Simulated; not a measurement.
For rock-salt NaI, PBEsol (plane waves, PAW) gives:

| Property | Result |
|---|---|
| elastic constant C11 | 35.9 GPa |
| elastic constant C44 | 6.82 GPa |
| polycrystal shear modulus | 9.18 GPa |

**Question.** What does r²SCANh (PAW) give for the same quantities?

**Answer.** 
- elastic constant C11: 35.7 GPa (stays essentially unchanged)
- elastic constant C44: 8.18 GPa (goes up by 20 %)
- Voigt–Reuss–Hill shear modulus: 10.1 GPa (goes up by 10 %)

Changes are worked out from the printed values.

Unless a cell is named, each level is at its own relaxed cell (PBEsol 32.82, r²SCANh 33.59 Å³/atom).

The program's density-functional and Hartree–Fock values are scalar-relativistic unless marked +SOC, with PAW data made under PBE.
